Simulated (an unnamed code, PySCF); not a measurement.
This PySCF input computes the CCSD(T)/cc-pVDZ energy of bent triplet N2O (an excited state; the ground state is the linear singlet):

```python
from pyscf import gto, scf, mp, cc as ccmod

mol = gto.M(
    atom='''
    N    -1.12319503    0.17225040    0.04963958
    N    -0.07168734   -0.38274060   -0.13869766
    O     1.04552207    0.18417893    0.07792581
    ''',
    basis='cc-pvdz',
    charge=0,
    spin=2,
    verbose=4,
)

mf = scf.UHF(mol)
mf.conv_tol = 1e-10
mf.max_cycle = 100
mf.kernel()
mo, _, stable, _ = mf.stability(return_status=True)
if not stable:
    mf.kernel(mf.make_rdm1(mo, mf.mo_occ))
mp2 = mp.MP2(mf, frozen=3).run()
cc = ccmod.CCSD(mf, frozen=3)
cc.max_cycle = 100
cc.kernel()
et = cc.ccsd_t()
print(f'E(CCSD(T)) = {cc.e_tot + et:.9f}')
```

Problem. Write the same calculation for the unnamed code and say what it gives.

Solution. 
Unnamed-code input:
```yaml
crystal:
  periodic: [false, false, false]
  atoms:
    - {symbol: N, position_ang: [-1.12319503, 0.17225040, 0.04963958]}
    - {symbol: N, position_ang: [-0.07168734, -0.38274060, -0.13869766]}
    - {symbol: O, position_ang: [1.04552207, 0.18417893, 0.07792581]}
basis:
  gaussian:
    orbitals: cc-pVDZ
magnetization: {spin_polarized: true, initial_magnetization: 2}
correlation: {method: ccsd_t, electrons: outside_noble_gas}
```
It gives -184.11842 Eh, and PySCF -184.11843 Eh, a difference of 0.00 mEh, from the treatment of integrals.
